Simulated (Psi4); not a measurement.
# C2HCl2F (SMILES FC=C(Cl)Cl): wB97X/6-31G(d) (spherical functions)

What is the energy change on altering one bond length of C2HCl2F at wB97X/6-31G* (spherical functions)? 

The results are computed with Psi4 1.11.

## (1) The molecule

C2HCl2F: 6 atoms, total charge 0, spin state singlet. As SMILES, `FC=C(Cl)Cl`. The shape is that of a PBE0-D4/def2-TZVP optimisation.

Bond lengths: F1–C2 1.325 Å, C2–C3 1.326 Å, C3–Cl4 1.703 Å, C3–Cl5 1.711 Å, C2–H6 1.082 Å. Angles: F1–C2–C3 121.8°, C2–C3–Cl4 122.7°, C2–C3–Cl5 120.2°, Cl4–C3–Cl5 117.2°, F1–C2–H6 114.8°, C3–C2–H6 123.4°.

## (2) Energy and gradient at wB97X/6-31G(d) (spherical functions)

Input file job.dat:

```
memory 2200 mb

molecule {
  0 1
  F
  C 1 R2
  C 2 R3 1 A3
  Cl 3 R4 2 A4 1 D4
  Cl 3 R5 2 A5 1 D5
  H 2 R6 1 A6 3 D6

  R2 = 1.325206
  R3 = 1.326354
  A3 = 121.79508
  R4 = 1.703412
  A4 = 122.69012
  D4 = 0.00382
  R5 = 1.710818
  A5 = 120.15842
  D5 = -179.99565
  R6 = 1.081868
  A6 = 114.77961
  D6 = -179.99981
  symmetry c1
}

set globals {
  basis 6-31G*
  puream true
  e_convergence 1e-09
  d_convergence 1e-08
  scf_type pk
  dft_radial_points 99
  dft_spherical_points 590
}

e = gradient('wb97x')
```

Started as:

```console
$ psi4 -n 1 job.dat job.out
```

job.out (excerpt; [...] marks lines left out):

```text
[...]
  Running in c1 symmetry.
[...]
  Nuclear repulsion =  265.257517914715777
[...]
  Multiplicity = 1
[...]
  Nalpha       = 28
  Nbeta        = 28
[...]
    Number of basis functions: 80
[...]
   @RKS iter   1: -1096.87770212558644   -1.43348e-01   3.54419e-03 ADIIS/DIIS
[...]
   @RKS iter  12: -1096.91769315195279   -3.86535e-12   4.54987e-09 DIIS
[...]
    Orbital Energies [Eh]
    ---------------------
    Doubly Occupied:
       1A   -101.524955     2A   -101.522772     3A    -24.790082
       4A    -10.390608     5A    -10.380608     6A     -9.576931
       7A     -9.574549     8A     -7.340033     9A     -7.337689
      10A     -7.328498    11A     -7.328334    12A     -7.326136
      13A     -7.325936    14A     -1.376560    15A     -1.071430
      16A     -0.982194    17A     -0.888302    18A     -0.725314
      19A     -0.667172    20A     -0.636390    21A     -0.603009
      22A     -0.560707    23A     -0.523174    24A     -0.510993
      25A     -0.458258    26A     -0.445882    27A     -0.429310
      28A     -0.352028
[...]
  @RKS Final Energy: -1096.91769315195279
   => Energetics <=
    Nuclear Repulsion Energy =            265.2575179147157769
    One-Electron Energy =               -2040.6003290335329439
    Two-Electron Energy =                 737.0780719561362275
    DFT Exchange-Correlation Energy =     -58.6529539892716798
    Empirical Dispersion Energy =           0.0000000000000000
    VV10 Nonlocal Energy =                  0.0000000000000000
    Total Energy =                      -1096.9176931519527898
[...]
 Multipole Moments:
 ------------------------------------------------------------------------------------
     Multipole            Electronic (a.u.)      Nuclear  (a.u.)        Total (a.u.)
 ------------------------------------------------------------------------------------
 L = 1.  Multiply by 2.5417464519 to convert [e a0] to [Debye]
 Dipole X            :          0.0000028            0.0000028            0.0000056
 Dipole Y            :         -1.5137389            2.0353226            0.5215837
 Dipole Z            :         -0.4550089            0.5768738            0.1218649
 Magnitude           :                                                    0.5356311
[...]
  -Total Gradient:
     Atom            X                  Y                   Z
    ------   -----------------  -----------------  -----------------
       1       -0.000002771394     0.000012292620     0.005018406454
       2        0.000001418679    -0.000816607420    -0.001403592601
       3        0.000000016977    -0.002812608928     0.000657494410
       4        0.000000979738     0.005411222326     0.003434849863
       5       -0.000001362747     0.000050796842    -0.007116428231
       6        0.000001694627    -0.001828056212    -0.000637155866
[...]
```

It took 20 s on 1 thread of Intel Xeon Platinum 8488C (Sapphire Rapids), shared host; peak memory 0.95 GiB.

## (3) The distorted shape: the energy at wB97X/6-31G(d) (spherical functions)

Input file run.py:

```python
import psi4

psi4.set_memory('2200 MB')
psi4.set_num_threads(1)
psi4.set_output_file('output.dat', False)

geom = psi4.geometry("""
0 1
F      0.385956    -2.774607     1.374081
C      0.351266    -1.504777     0.996591
C     -0.233394    -1.127077    -0.132449
Cl    -0.986604    -2.228237    -1.191569
Cl    -0.269610     1.845290    -0.936840
H      0.832886    -0.815917     1.677731
symmetry c1
no_reorient
no_com
""")

options = {'basis': '6-31G*', 'puream': True, 'e_convergence': 1e-09, 'd_convergence': 1e-08, 'scf_type': 'pk', 'dft_radial_points': 99, 'dft_spherical_points': 590}
psi4.set_options(options)

energy_value, wavefunction = psi4.energy('wb97x', return_wfn=True)
psi4.oeprop(wavefunction, 'MAYER_INDICES', 'DIPOLE', 'QUADRUPOLE')
print(f'wb97x energy: {energy_value:.10f} Eh')
```

Started as:

```console
$ python run.py
```

output.dat (excerpt; [...] marks lines left out):

```text
[...]
  Running in c1 symmetry.
[...]
  Nuclear repulsion =  222.840122813510504
[...]
  Multiplicity = 1
[...]
  Nalpha       = 28
  Nbeta        = 28
[...]
    Number of basis functions: 80
[...]
   @RKS iter   1: -1096.59360051662611   -5.26242e-01   5.23618e-03 ADIIS/DIIS
[...]
   @RKS iter  15: -1096.75158938523100   -7.09406e-11   8.32418e-09 DIIS
[...]
  @RKS Final Energy: -1096.75158938523100
   => Energetics <=
    Nuclear Repulsion Energy =            222.8401228135105043
    One-Electron Energy =               -1955.2354911821962560
    Two-Electron Energy =                 694.1204149656214213
    DFT Exchange-Correlation Energy =     -58.4766359821667621
    Empirical Dispersion Energy =           0.0000000000000000
    VV10 Nonlocal Energy =                  0.0000000000000000
    Total Energy =                      -1096.7515893852310001
[...]
 Multipole Moments:
 ------------------------------------------------------------------------------------
     Multipole            Electronic (a.u.)      Nuclear  (a.u.)        Total (a.u.)
 ------------------------------------------------------------------------------------
 L = 1.  Multiply by 2.5417464519 to convert [e a0] to [Debye]
 Dipole X            :         31.0548476          -30.8817456            0.1731020
 Dipole Y            :         89.3490308          -90.8742894           -1.5252587
 Dipole Z            :         32.7241149          -32.0377383            0.6863766
 Magnitude           :                                                    1.6815145
 L = 2.  Multiply by 1.3450342976 to convert [e a0^2] to [Debye ang]
 Quadrupole XX       :       -104.9760002           74.5810813          -30.3949188
 Quadrupole XY       :        -59.3228383           60.7236204            1.4007820
[...]
```

On the terminal:

```text
wb97x energy: -1096.7515893852 Eh
```

Wall time 13 s (1 thread of Intel Xeon Platinum 8488C (Sapphire Rapids), shared host); peak memory 0.9 GiB.

## (4) Summary of results

Level: wB97X/6-31G* (spherical functions).

```
                                                          quantity           value
                                         first shape: total energy  -1096.91769 Eh
                                        first shape: dipole moment          1.36 D
                                          first shape: HOMO energy        -9.58 eV
                                          first shape: LUMO energy         2.19 eV
                                        first shape: HOMO–LUMO gap        11.77 eV
                             first shape: largest force on an atom      0.366 eV/Å
                                     distorted shape: total energy  -1096.75159 Eh
                                    distorted shape: dipole moment          4.27 D
                                      distorted shape: HOMO energy       -10.53 eV
                                      distorted shape: LUMO energy        -4.08 eV
                                    distorted shape: HOMO–LUMO gap         6.46 eV
energy change with the C3–Cl5 bond stretched from 1.711 to 3.080 Å        4.520 eV
```

**Reading.** With the C3–Cl5 bond stretched from 1.711 to 3.080 Å the energy rises by 4.52 eV (104 kcal/mol). The first shape isn't relaxed at this level, so the change isn't measured from a minimum. A restricted reference can't describe the breaking bond well at this length. The largest force (first shape) is 0.37 eV/Å: the shape isn't a stationary point for this species at this level.
